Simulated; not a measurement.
# How the polycrystal shear modulus of CsCl-type TlCl moves with the method

No measured value is used here.

```csv
level (code),value (GPa),cell (Å³/atom)
LDA,14.0,25.21
PBE,7.76,29.66
PBEsol,11.6,26.78
HSE06,8.38,29.28
PBE0,8.79,29.13
```

Density-functional levels without +SOC have no spin–orbit coupling. Each level is taken at its own relaxed cell. The program's density-functional and Hartree–Fock values are scalar-relativistic unless marked +SOC, with PAW data made under PBE.

The program is a first-principles code.
